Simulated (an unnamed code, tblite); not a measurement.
Spin states of C6H4, each relaxed with B3LYP-D4/def2-SVP in the unnamed code. Electronic energies in the gas phase.

The xTB rows come from tblite. The structure comes from a short search, and lower isomers may exist.

Singlet geometry (C2v within 0.1 Å):

| atom | x (Å) | y (Å) | z (Å) |
| --- | --- | --- | --- |
| C1 | -0.221 | 1.108 | 0.019 |
| C2 | -0.234 | 0.425 | -1.186 |
| C3 | 0.131 | 0.046 | 1.122 |
| C4 | 0.073 | -0.932 | -0.921 |
| C5 | -0.106 | 1.359 | 1.344 |
| C6 | 0.291 | -1.160 | 0.458 |
| H7 | 0.133 | -1.710 | -1.691 |
| H8 | -0.167 | 2.137 | 2.113 |
| H9 | -0.442 | 0.848 | -2.169 |
| H10 | 0.542 | -2.120 | 0.910 |

Triplet geometry (Cs within 0.1 Å):

```tsv
atom	x (Å)	y (Å)	z (Å)
C1	0.1430	0.7469	-0.7853
C2	0.8536	-0.5273	-0.7793
C3	-0.5695	0.8519	0.3807
C4	0.5837	-1.1483	0.4601
C5	-1.1129	1.4797	-0.8134
C6	-0.3393	-0.3515	1.1727
H7	1.0379	-2.0725	0.8209
H8	-1.3214	2.5325	-1.0356
H9	1.4974	-0.9230	-1.5676
H10	-0.7724	-0.5885	2.1467
```

Quintet geometry (C2v within 0.1 Å):

Cartesian coordinates in Å:
```
C 0.6251 1.0122 0.9892
C -0.3261 -0.1256 1.2790
C 0.6385 0.5111 -1.3134
C -0.7416 -0.8950 0.1905
C 1.0837 1.3081 -0.2784
C -0.3122 -0.6465 -1.1146
H -1.4314 -1.7270 0.3676
H 1.7735 2.1430 -0.4561
H -0.6670 -0.3274 2.2943
H -0.6424 -1.2528 -1.9580
```

⟨S²⟩: triplet 2.02 at PBE0-D4/def2-TZVP (pure 2.00), quintet 6.09 at PBE0-D4/def2-TZVP (pure 6.00).

Run but left out: MP2/def2-TZVP (triplet: ⟨S²⟩ 2.26, where a pure state has 2.00); HF/def2-TZVP, MP2/def2-TZVP (quintet: ⟨S²⟩ 6.42, where a pure state has 6.00).

Only these spin states were relaxed. The quintet has other bonds than the singlet, so the gap mixes isomer and spin.

| level | triplet − singlet (kcal/mol) | quintet − singlet (kcal/mol) | lowest of these | remarks |
| --- | --- | --- | --- | --- |
| GFN2-xTB | 83.4 | 144.2 | singlet | – |
| PBE-D4/def2-TZVP | 65.9 | 107.4 | singlet | – |
| r2SCAN-D4/def2-TZVP | 62.6 | 92.9 | singlet | – |
| r2SCAN0-D4/def2-TZVP | 61.0 | 87.7 | singlet | spin-contaminated (⟨S²⟩ 6.16) (quintet) |

(1) Estimate the rows for GFN1-xTB, PBE0-D4/def2-TZVP, ωB97M-V/def2-TZVP.

Answers

(1) 
```
            level  triplet − singlet (kcal/mol)  quintet − singlet (kcal/mol)  lowest of these
         GFN1-xTB                          79.0                         143.3          singlet
PBE0-D4/def2-TZVP                          64.4                         100.4          singlet
ωB97M-V/def2-TZVP                          67.9                         108.7          singlet
```

The xTB methods have no term that favours high spin, so they put low spin too low.

Wall time of the runs with 10 atoms in the input: PBE-D4/def2-TZVP single point in the unnamed code (3 runs), 2.4 to 5 s each on 4 threads; PBE0-D4/def2-TZVP single point in the unnamed code (3 runs), 6 to 7.5 s each on 4 threads; r2SCAN-D4/def2-TZVP single point in the unnamed code (3 runs), 5 to 11 s each on 4 threads; r2SCAN0-D4/def2-TZVP single point in the unnamed code (3 runs), 6 to 14 s each on 4 threads; wB97M-V/def2-TZVP single point in the unnamed code (3 runs), 10 to 24 s each on 4 threads; B3LYP-D4/def2-SVP relaxation in the unnamed code (3 runs), 17 to 46 s each on 4 threads. They ran on Arm Neoverse N1. The times give a sense of scale, and aren't a controlled comparison. The hosts were shared, and the unnamed code was a development build.
